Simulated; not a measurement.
A calculation on Ge (I4₁/amd, No. 141, 2 atoms in the cell; start mp-78; high-pressure phase) returned lattice constant a 5.201 Å, lattice parameter c 2.854 Å, equilibrium volume per atom 19.29 Å³/atom.

Question: Which level of theory produced these numbers?
A) r²SCAN-D4
B) LDA
C) PBE-D4
D) PBE

Answer: D, PBE

The others give: r²SCAN-D4 5.126 Å, 2.804 Å, 18.42 Å³/atom; LDA 5.076 Å, 2.780 Å, 17.92 Å³/atom; PBE-D4 5.141 Å, 2.802 Å, 18.51 Å³/atom.

Unless a cell is named, each level is at its own relaxed cell (LDA 17.91, PBE 19.30, PBE-D4 18.51, r²SCAN-D4 18.42 Å³/atom).

Caveats: the relaxation could not lower the start's symmetry, so the cell can be a saddle point above a distorted one (r²SCAN-D4, LDA, PBE-D4, PBE). The program's density-functional and Hartree–Fock values are scalar-relativistic unless marked +SOC, with PAW data made under PBE.

A start named mp-… is a Materials Project structure, which need not be a measured phase.
